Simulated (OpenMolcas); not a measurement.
# A workflow on triplet PH3, part 2 of 2

OpenMolcas 26.06. Earlier steps stand in the parts before.

### Step 5. A single-point energy at SC-NEVPT2(2,2)/STO-3G (run 4)

coord.xyz reads:

```xyz
4

P      0.346000    -0.326500    -0.332800
H      0.630900    -0.034000     1.027000
H     -1.005500    -0.663000    -0.057200
H      0.028700     1.023500    -0.636900
```

step4.inp reads:

```
* H3P NEVPT2

&GATEWAY
 BasLib
 $CurrDir
 Coord
 coord.xyz
 Basis
 STO-3G
 Group
 NoSym

&SEWARD

&RASSCF
 FileOrb
 $CurrDir/step2.RasOrb
 Spin
 3
 Nactel
 2 0 0
 Inactive
 8
 Ras2
 2
 OrbListing
 Nothing

&CASPT2
 SC-NEVPT2
 Frozen
 5
```

The basis set STO-3G is read from a file made from the Basis Set Exchange's data (not shown).

Launch:

```sh
$ export MOLCAS_MEM=1860
$ pymolcas step4.inp > step4.log
```

Standard output:

```text
--- Start Module: gateway ---

                                              &GATEWAY

                       available to each process: 1.9 GB of memory, 1 thread

 Basis Set     1 Label: P.STO-3G
 Basis set is read from library:.
 basistype.tbl is not found

 Basis Set     2 Label: H.STO-3G
 Basis set is read from library:.
 basistype.tbl is not found

++    Symmetry information:
      ---------------------

                    Character Table for C1

                             E
                    a        1  x, y, xy, Rz, z, xz, Ry, yz, Rx, I
--

++    Basis set information:
      ----------------------

      Basis set label: P.STO-3G.........

      Electronic valence basis set:
      ------------------
      Associated Effective Charge  15.000000 au
      Associated Actual Charge     15.000000 au
      Nuclear Model: Point charge

      Shell  nPrim  nBasis  Cartesian Spherical Contaminant
         s       9       3        X
         p       6       2        X

      Basis set label: H.STO-3G.........

      Electronic valence basis set:
      ------------------
      Associated Effective Charge   1.000000 au
      Associated Actual Charge      1.000000 au
      Nuclear Model: Point charge

      Shell  nPrim  nBasis  Cartesian Spherical Contaminant
         s       3       1        X
--

++    Molecular structure info:
      -------------------------

                    ************************************************
                    **** Cartesian Coordinates / bohr, angstrom ****
                    ************************************************

     Center  Label                x              y              z                     x              y              z
        1      P1               0.653845      -0.616996      -0.628901              0.346000      -0.326500      -0.332800
        2      H2               1.192228      -0.064251       1.940749              0.630900      -0.034000       1.027000
        3      H3              -1.900120      -1.252888      -0.108092             -1.005500      -0.663000      -0.057200
        4      H4               0.054235       1.934135      -1.203567              0.028700       1.023500      -0.636900

                    ***************************************
                    *    InterNuclear Distances / bohr    *
                    ***************************************

               1 P1            2 H2            3 H3            4 H4
    1 P1       0.000000
    2 H2       2.682999        0.000000
    3 H3       2.682972        3.895282        0.000000
    4 H4       2.682916        3.895548        3.895726        0.000000

                    *******************************************
                    *    InterNuclear Distances / angstrom    *
                    *******************************************

               1 P1            2 H2            3 H3            4 H4
    1 P1       0.000000
    2 H2       1.419782        0.000000
    3 H3       1.419768        2.061295        0.000000
    4 H4       1.419738        2.061435        2.061530        0.000000

                    **************************************
                    *    Valence Bond Angles / degree    *
                    **************************************
                          Atom centers                 Phi
                      2 H2       1 P1       3 H3        93.09
                      2 H2       1 P1       4 H4        93.10
                      3 H3       1 P1       4 H4        93.11
--

            Nuclear Potential Energy             17.54262184 au

--- Stop Module: gateway /rc=_RC_ALL_IS_WELL_ ---

--- Start Module: seward ---

                                              &SEWARD

                       available to each process: 1.9 GB of memory, 1 thread

               SEWARD will generate:
                  Multipole Moment integrals up to order  2
                  Kinetic Energy integrals
                  Nuclear Attraction integrals (point charge)
                  One-Electron Hamiltonian integrals
                  Velocity integrals
                  Orbital angular momentum around (  0.5763  -0.5438  -0.5543 )
                  Velocity quadrupole around (  0.5763  -0.5438  -0.5543 )
                  Two-Electron Repulsion integrals

                   Integrals are discarded if absolute value <: 1.00E-14
                   Integral cutoff threshold is set to       <: 1.00E-16

            Nuclear Potential Energy             17.54262184 au

      Basis set specifications :
      Symmetry species         a
      Basis functions           12

--- Stop Module: seward /rc=_RC_ALL_IS_WELL_ ---

--- Start Module: rasscf ---

                                              &RASSCF

                       available to each process: 1.9 GB of memory, 1 thread

      Header of the ONEINT file:
      --------------------------

      OrdInt status: non-squared

      Cartesian coordinates in angstrom:
      -----------------------------------------------------
      No.  Label        X            Y            Z
      -----------------------------------------------------
       1   P1         0.34600000  -0.32650000  -0.33280000
       2   H2         0.63090000  -0.03400000   1.02700000
       3   H3        -1.00550000  -0.66300000  -0.05720000
       4   H4         0.02870000   1.02350000  -0.63690000
      -----------------------------------------------------
      Nuclear repulsion energy =   17.54262184

++    Wave function specifications:
      -----------------------------

      Number of closed shell electrons          16
      Number of electrons in active shells       2
      Max number of holes in RAS1 space          0
      Max nr of electrons in RAS3 space          0
      Number of inactive orbitals                8
      Number of active orbitals                  2
      Number of secondary orbitals               2
      Spin quantum number                      1.0
      State symmetry                             1
--

++    Orbital specifications:
      -----------------------

      Symmetry species                           1
                                                 a
      Frozen orbitals                            0
      Inactive orbitals                          8
      Active orbitals                            2
      RAS1 orbitals                              0
      RAS2 orbitals                              2
      RAS3 orbitals                              0
      Secondary orbitals                         2
      Deleted orbitals                           0
      Number of basis functions                 12
--

++    CI expansion specifications:
      ----------------------------

      Number of CSFs                             1
      Number of determinants                     1
      Number of root(s) required                 1
      Root chosen for geometry opt.              1
      CI root used                               1

      highest root included in the CI            1
      max. size of the explicit Hamiltonian      1
--

++    Optimization specifications:
      ----------------------------

      RASSCF algorithm: Conventional
      Maximum number of macro iterations       200
      Maximum number of SX iterations          100
      Threshold for RASSCF energy            1.000E-08
      Threshold for max MO rotation          1.000E-01
      Threshold for max BLB element          1.000E-04
      Level shift parameter                  5.000E-01
      Make Quasi-Newton update
--

      The MO-coefficients are taken from the file:
      step2.RasOrb
      Title: RASSCF average (pseudo-natural) orbitals

      Total molecular charge    0.00

      ************************************************************************************************************************
      *                                            Wave function control section                                             *
      ************************************************************************************************************************

                                         RASSCF iterations: Energy and convergence statistics
                                         ----------------------------------------------------

          iter iter root      energy       change     param      element    value   shift minimum  type update hh:mm:ss
 Nr of preliminary CI iterations:   1
        1   1    3    1  -338.27945116    0.00E+00   1.66E-05    6  10 1 -1.28E-05   0.36   0.00    SX    NO    0:00:00
        2   1    3    1  -338.27945116   -6.51E-10   1.12E-05   10  12 1 -7.31E-06   0.36   0.00    SX    NO    0:00:00
        3   1    3    1  -338.27945116   -2.31E-10   7.87E-06   10  12 1 -5.14E-06   0.36   0.00    SX    NO    0:00:00
        4   1    3    1  -338.27945116   -1.08E-10   5.72E-06   10  12 1 -3.73E-06   0.36   0.00    SX    NO    0:00:00
      Convergence after  4 iterations
        5   1    3    1  -338.27945116   -5.68E-11   5.72E-06   10  12 1 -2.77E-06   0.36   0.00    SX    NO    0:00:00

      ************************************************************************************************************************
                                                      Wave function printout:
                       occupation of active orbitals, and spin coupling of open shells (u,d: Spin up or down)
      ************************************************************************************************************************

      Note: transformation to natural orbitals
      has been made, which may change the order of the CSFs.

      printout of CI-coefficients larger than  0.05 for root  1
      energy=    -338.279451
      conf/sym  11     Coeff  Weight
             1  uu   1.00000 1.00000

      Natural orbitals and occupation numbers for root  1
      sym 1:   1.000000   1.000000

      ************************************************************************************************************************
      *                                                    Final results                                                     *
      ************************************************************************************************************************

++    Final optimization conditions:
      ------------------------------

      Average CI energy                            -338.27945116
      RASSCF energy for state  1                   -338.27945116
      Super-CI energy                                -0.00000000
      RASSCF energy change                           -0.00000000
      Max change in MO coefficients              -5.241E-06
      Max non-diagonal density matrix element     5.716E-06
      Maximum BLB matrix element                 -2.771E-06
      (orbital pair  10,  12 in symmetry   1)
      Norm of electronic gradient            3.999E-06
--

      Final state energy(ies):
      ------------------------

::    RASSCF root number  1 Total energy:   -338.27945116
      Von Neumann Entropy (Root   1) =  1.00000

      Mulliken population analysis for root number:  1
      -----------------------------------------------

++    Molecular charges:
      ------------------

      Mulliken charges per centre
      ---------------------------

                P1      H2      H3      H4
      Total   14.5556  1.2115  1.1165  1.1164

      N-E      0.4444 -0.2115 -0.1165 -0.1164

      Total electronic charge=   18.000000

      Total            charge=   -0.000000
--

      Expectation values of various properties for root number:  1
      -----------------------------------------------------------

++    Molecular properties:
      ---------------------

      Charge (e):
                      =   -0.0000
      Dipole Moment (debye):
      Origin of the operator (angstrom)=    0.3050   -0.2878   -0.2933
                   X=  1.1118E-01               Y= -6.3726E-01               Z= -1.6583E+00           Total=  1.7800E+00
      Quadrupole Moment (debye*angstrom):
      Origin of the operator (angstrom)=    0.3050   -0.2878   -0.2933
                  XX= -1.3558E+01              XY= -2.3646E-01              XZ= -1.1738E+00              YY= -1.3086E+01
                  YZ=  1.4964E-01              ZZ= -1.4941E+01
      In traceless form (debye*angstrom)
                  XX=  4.5603E-01              XY= -3.5470E-01              XZ= -1.7608E+00              YY=  1.1635E+00
                  YZ=  2.2445E-01              ZZ= -1.6195E+00
--

      Mulliken spin population analysis for root number:  1
      ---------------------------------------------------

++    Molecular charges:
      ------------------

      Mulliken spin population per centre
      ---------------------------

                P1      H2      H3      H4
      Total    1.2924  0.5689  0.0694  0.0692

      Total electronic spin=    2.000000
--

      Average orbitals are written to the RASORB file
      Natural orbitals for root   1 are written to the RASORB.1 file
      Spin density orbitals for root   1 are written to the SPDORB.1 file

--- Stop Module: rasscf /rc=_RC_ALL_IS_WELL_ ---

--- Start Module: caspt2 ---

                                              &CASPT2

                       available to each process: 1.9 GB of memory, 1 thread

 ###############################################################################
 ###    WARNING: User changed nr of frozen orbitals.                         ###
 ###############################################################################

++    Wave function specifications:
      -----------------------------

      Number of closed shell electrons           6
      Number of electrons in active shells       2
      Max number of holes in RAS1 space          0
      Max number of electrons in RAS3 space      0
      Number of inactive orbitals                3
      Number of active orbitals                  2
      Number of secondary orbitals               2
      Spin quantum number                      1.0
      State symmetry                             1
      Number of CSFs                             1
      Number of CASSCF root(s) available         1
      NEVPT2 state passed to geometry opt.       1
      A file JOBMIX will be created
      This is a high spin open shell RHF reference function
--

++    Orbital specifications:
      -----------------------

      Symmetry species                           1
                                                 a
      Frozen orbitals                            5
      Inactive orbitals                          3
      Active orbitals                            2
      Secondary orbitals                         2
      Deleted orbitals                           0
      Number of basis functions                 12
--

++    NEVPT2 specifications:
      ----------------------

      Type of calculation                        SS-NEVPT2
      Internal contraction for energies          partially and strongly contracted
                                                 (PC-NEVPT2 and SC-NEVPT2)
      Denominator threshold for SC-NEVPT2        1.00E-09
      Fock operator                              state-specific
      0th-order Hamiltonian                      DYALL
      IPEA shift                                 0.00
      Real shift                                 0.00
      Imaginary shift                            0.00
      The input orbitals will be transformed to quasi-canonical
--

--------------------------------------------------------------------------------
 Estimated memory requirements:
  POLY3 :                   250042
  RHS:                      250230
  SIGMA :                   250192
  PRPCTL:                        0
 Available workspace:    232492061

++ NEVPT2 computation for group   1

********************************************************************************
 Multi-State initialization phase begins for group   1
--------------------------------------------------------------------------------
********************************************************************************
 Compute H0 matrices for state    1
--------------------------------------------------------------------------------
--------------------------------------------------------------------------------
 H0 matrices have been computed.

********************************************************************************
  NEVPT2 EQUATION SOLUTION
--------------------------------------------------------------------------------
 ###############################################################################
 ###    Location: AixRd                                                      ###
 ###    File: LUCIEX                                                         ###
 ###    Premature abort while reading buffer from disk                       ###
 ###    End of file reached                                                  ###
 ###############################################################################

--- Stop Module: caspt2 /rc=-6 ---

.########################.
.# Non-zero return code #.
.########################.

    Timing: Wall=1.53 User=1.13 System=0.39
```

It took 1.8 s on 1 thread of Arm Neoverse V1, shared host; peak memory 0.37 GiB.

The job broke off with an error.

### Step 6. A single-point energy at MRCI(2,2)/STO-3G (run 5)

coord.xyz is that of step 5.

step5.inp reads:

```
* H3P MRCI
&gateway
baslib=$CurrDir
coord=coord.xyz
basis=STO-3G
group=NoSym
&seward
&rasscf
fileorb=$CurrDir/step2.RasOrb
spin=3
nactel=2 0 0
inactive=8
ras2=2
orblisting=Nothing
&motra
lumorb
frozen=5
&guga
electrons=8
spin=3
inactive=3
active=2
ciall=1
&mrci
sdci
```

The basis set STO-3G is read from a file made from the Basis Set Exchange's data (not shown).

Launch:

```sh
$ export MOLCAS_MEM=1860
$ pymolcas step5.inp > step5.log
```

Standard output (excerpt; [...] marks lines left out):

```text
--- Start Module: gateway ---
[...]
--- Stop Module: gateway /rc=_RC_ALL_IS_WELL_ ---
[...]
      Basis functions           12
[...]
      Number of active orbitals                  2
[...]
      Spin quantum number                      1.0
[...]
      Active orbitals                            2
[...]
      Number of CSFs                             1
[...]
      Number of root(s) required                 1
[...]
      Convergence after  4 iterations
[...]
      printout of CI-coefficients larger than  0.05 for root  1
      energy=    -338.279451
      conf/sym  11     Coeff  Weight
             1  uu   1.00000 1.00000
      Natural orbitals and occupation numbers for root  1
      sym 1:   1.000000   1.000000
      ************************************************************************************************************************
      *                                                    Final results                                                     *
[...]
::    RASSCF root number  1 Total energy:   -338.27945116
[...]
      Dipole Moment (debye):
      Origin of the operator (angstrom)=    0.3050   -0.2878   -0.2933
                   X=  1.1118E-01               Y= -6.3726E-01               Z= -1.6583E+00           Total=  1.7800E+00
      Quadrupole Moment (debye*angstrom):
[...]
      *** WARNING: Default frozen orbitals is overwritten by user input.
      *** Default values:   5
[...]
--- Start Module: guga ---
[...]
--- Stop Module: guga /rc=_RC_ALL_IS_WELL_ ---
--- Start Module: mrci ---
[...]
       (But an ACPF correction will be computed)
       USE THE DEFAULT ACPF G-VALUE GFAC=  0.25000000000000000
[...]
                      CI ENERGY:  -338.33276434
[...]
                ACPF CORRECTION:    -0.00299771
[...]
      Total electronic charge=   18.000000
      Total            charge=   -0.000000
[...]
     ACPF CORRECTION:     -0.00299771
[...]
  CI State   1     Total energy:   -338.33276434     QDav:     -0.00407329     QACPF:     -0.00299771
[...]
--- Stop Module: mrci /rc=_RC_ALL_IS_WELL_ ---
[...]
```

It took 1.8 s on 1 thread of Arm Neoverse V1, shared host; peak memory 0.37 GiB.

### Step 7. Summary of results

The summary covers parts 1 to 2.

```
                                                 quantity                value
                          run 1, UHF/STO-3G: total energy        -338.28289 Eh
                         run 1, UHF/STO-3G: dipole moment               1.80 D
                                  run 1, UHF/STO-3G: ⟨S²⟩                2.012
                  run 2, CASSCF(2,2)/STO-3G: total energy        -338.27945 Eh
run 2, CASSCF(2,2)/STO-3G: dipole moment (CASSCF density)               1.78 D
                  run 3, CASPT2(2,2)/STO-3G: total energy        -338.31227 Eh
run 3, CASPT2(2,2)/STO-3G: dipole moment (CASSCF density)               1.78 D
                    run 5, MRCI(2,2)/STO-3G: total energy        -338.33276 Eh
  run 5, MRCI(2,2)/STO-3G: dipole moment (CASSCF density)               1.78 D
                             run 4, SC-NEVPT2(2,2)/STO-3G  no result (crashed)
```

What this shows: Mulliken charges (run 2, CASSCF(2,2)/STO-3G) run from -0.21 on H2 to +0.44 on P1; they depend strongly on the basis. Mulliken charges (run 3, CASPT2(2,2)/STO-3G) of the CASSCF density run from -0.21 on H2 to +0.44 on P1. Mulliken charges (run 5, MRCI(2,2)/STO-3G) of the CASSCF density run from -0.21 on H2 to +0.44 on P1. 1 of the 5 runs did not end normally.
